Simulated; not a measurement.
The S1–O2 bond of SO is stretched (multiplicity 3).


Cores are frozen in the correlated methods.

Run with Gaussian orbitals. Values without a source in brackets are computed.

Energies above the point at 1.490 Å (the B3LYP-D3(BJ) bond length), FIC-MRCISD+Q on CASSCF(12,8)/cc-pV(D+d)Z (kcal/mol): 23.60 at 1.341 Å; 5.36 at 1.639 Å; 98.63 at 5.960 Å.

Q: Take the last value as the depth D of a Morse curve D(1 − e^(−a(R − R₀)))², fit a and R₀ to the two near points, and test it at 2.011 and 2.607 Å.

A: 
With D = 98.6, both near points (counted from the curve's value at 1.490 Å) are met by a = 2.27 Å⁻¹ and R₀ = 1.517 Å, so k = 2Da² = 1018 kcal/(mol Å²). The curve then gives 44.5 and 82.3 kcal/mol; the level itself gives 50.0 and 94.1, so Morse is off by -5.5 and -11.7.
